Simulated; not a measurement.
Start from `C=C=C` and change one atom or group to get `C=C=CCF`.

PBE0-D4/def2-TZVP geometries, multiplicity 1. Each molecule was computed in one conformer, which needn't be the lowest.

```csv
property,`C=C=C`
zero-point energy (PBE0-D4/def2-TZVP) / kJ/mol,144.9
size of the dipole moment (PBE/def2-TZVPP) / D,0.00
"ideal-gas entropy at 298 K and 1 bar (rigid rotor, harmonic PBE0-D4/def2-TZVP) / J/(mol·K)",242
HOMO–LUMO gap (PBE0/def2-TZVPP) / eV,8.05
HOMO energy (PBE/def2-TZVPP) / eV,-6.55
LUMO energy (PBE/def2-TZVPP) / eV,-0.70
```

(1) What does the change do to each property? (Estimate.)

## Answers

(1) The calculation gave: 
```tsv
property	`C=C=CCF`	shift
zero-point energy (PBE0-D4/def2-TZVP) / kJ/mol	203.2	58.3
size of the dipole moment (PBE/def2-TZVPP) / D	1.78	1.78
ideal-gas entropy at 298 K and 1 bar (rigid rotor, harmonic PBE0-D4/def2-TZVP) / J/(mol·K)	311	69
HOMO–LUMO gap (PBE0/def2-TZVPP) / eV	7.82	-0.23
HOMO energy (PBE/def2-TZVPP) / eV	-6.67	-0.12
LUMO energy (PBE/def2-TZVPP) / eV	-1.07	-0.37
```

With PBE0 the HOMO falls by 0.13 eV and the LUMO falls by 0.36 eV, so the gap narrows by about 0.23 eV. PBE moves the HOMO by -0.12 eV and ωB97M-V by -0.11 eV. The zero-point energy changes by 58.3 kJ/mol with +9 modes.

Positive LUMOs are unbound, so they and the gaps depend on the basis.

Wall-clock times of runs on species here (7 to 10 atoms): PBE0-D4/def2-TZVPP single point (2 runs), 0.7 to 2 s each; B97M-V/def2-TZVPP single point (2 runs), 2.4 to 7 s each; PBE0-D4/def2-TZVP relaxation (2 runs), 4.2 to 32 s each; PBE0-D4/def2-TZVP vibrational analysis (2 runs), 21 s to 1.7 min each. They ran on 4 threads of Arm Neoverse V1 (where recorded). Some hosts were shared, so the times are rough. The program was a development build.
